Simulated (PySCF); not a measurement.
**C3H6F2O (SMILES CC(F)OCF): a first try and a second**

Wanted: a single-point energy of C3H6F2O, RPA@revTPSS/6-31G* (density fitting with cc-pvdz-jkfit, spherical functions).

Program for the calculation: PySCF 2.14.0.

2 further runs of the same task are left out: 2 set aside as unsound or not needed.

## 1. Starting point

C3H6F2O: 12 atoms, total charge 0, spin state singlet. SMILES: `CC(F)OCF`. Geometry: relaxed at PBE0-D4/def2-TZVP. This is one conformer, not always the lowest.

Bond lengths: C1–C2 1.497 Å, C2–F3 1.385 Å, C2–O4 1.390 Å, O4–C5 1.378 Å, C5–F6 1.377 Å, C1–H7 1.090 Å, C1–H8 1.091 Å, C1–H9 1.090 Å, C2–H10 1.095 Å, C5–H11 1.094 Å, C5–H12 1.090 Å. Some angles: C1–C2–F3 109.6°, C1–C2–O4 108.9°, F3–C2–O4 108.7°, C2–O4–C5 114.9°, O4–C5–F6 110.5°, C1–C2–H10 113.0°, F3–C2–H10 106.0°, O4–C2–H10 110.6°, C2–C1–H7 109.9°, C2–C1–H8 109.5°.

## 2. First attempt

job.py reads:

```python
from pyscf import gto, dft
from pyscf.gw.rpa import RPA

molecule = gto.M(
    atom='''
C       -1.648600      -0.722900       0.053800
C       -0.203900      -0.422200       0.307800
F        0.011000      -0.294300       1.670100
O        0.120400       0.779800      -0.309600
C        1.468200       1.062600      -0.357400
F        2.087800       0.292900      -1.316800
H       -1.936500      -1.631200       0.582900
H       -2.260400       0.109400       0.404400
H       -1.814700      -0.862400      -1.014800
H        0.465500      -1.221100      -0.029500
H        1.963900       0.855100       0.595600
H        1.565600       2.109100      -0.646800
''',
    max_memory=1860,
    basis='6-31g*',
    spin=0,
    verbose=3,
)

ks = dft.RKS(molecule, xc='revtpss')
ks = ks.density_fit(auxbasis='cc-pvdz-jkfit')
ks.kernel()

rpa = RPA(ks, frozen=24)
rpa.kernel()
e_exx = ks.to_hf().energy_tot(ks.make_rdm1())
etot = e_exx + rpa.e_corr
print(f'total energy: {etot:.8f} hartree')
```

Run with:

```sh
$ OMP_NUM_THREADS=1 python job.py
```

What it wrote:

```text
converged SCF energy = -392.724808613271
E(RPA) = -390.816965056473  E_corr = -0.0268428402993087  E_hf = -390.790122216174
total energy: -390.81696506 hartree
```

Wall time 48 s (1 thread of Intel Xeon at 2.50GHz (Skylake/Cascade Lake), shared host); peak memory 0.42 GiB.

## 3. Diagnosis

The run finished; that doesn't make the result usable.

The fault: too many or the wrong orbitals are frozen. To mend it: frozen core orbitals 0 in place of 24.

## 4. The mended input

run.py reads:

```python
# CC(F)OCF
from pyscf import gto, dft
from pyscf.gw.rpa import RPA

system = gto.M(
    atom='''
C   -1.648600  -0.722900   0.053800
C   -0.203900  -0.422200   0.307800
F    0.011000  -0.294300   1.670100
O    0.120400   0.779800  -0.309600
C    1.468200   1.062600  -0.357400
F    2.087800   0.292900  -1.316800
H   -1.936500  -1.631200   0.582900
H   -2.260400   0.109400   0.404400
H   -1.814700  -0.862400  -1.014800
H    0.465500  -1.221100  -0.029500
H    1.963900   0.855100   0.595600
H    1.565600   2.109100  -0.646800
''',
    basis='6-31g*',
    verbose=3,
    max_memory=1860,
)

myscf = dft.RKS(system, xc='revtpss')
myscf = myscf.density_fit(auxbasis='cc-pvdz-jkfit')
myscf.kernel()

rpa = RPA(myscf)
rpa.kernel()
e_exx = myscf.to_hf().energy_tot(myscf.make_rdm1())
e_tot = e_exx + rpa.e_corr
print('E = %.10f Eh' % e_tot)
```

Run with:

```sh
$ OMP_NUM_THREADS=1 python run.py
```

What it wrote:

```text
converged SCF energy = -392.724808613271
E(RPA) = -392.136172940807  E_corr = -1.34605072463298  E_hf = -390.790122216174
E = -392.1361729408 Eh
```

Run time: 50 s. Hardware: 1 thread of Intel Xeon at 2.50GHz (Skylake/Cascade Lake), shared host; peak memory 0.42 GiB.

## 5. What came out

At RPA@revTPSS/6-31G* (density fitting with cc-pvdz-jkfit, spherical functions):

```
                                  quantity          value
                              total energy  -392.13617 Eh
 dipole moment (revTPSS Kohn–Sham density)         0.44 D
  HOMO energy (revTPSS Kohn–Sham orbitals)       -7.25 eV
  LUMO energy (revTPSS Kohn–Sham orbitals)        2.27 eV
HOMO–LUMO gap (revTPSS Kohn–Sham orbitals)        9.53 eV
                    RPA correlation energy    -1346.1 mEh
```

The first attempt's energy was +35.897 eV off this one. Mulliken charges of the mean-field density run from -0.49 on C1 to +0.40 on C2; they depend strongly on the basis.
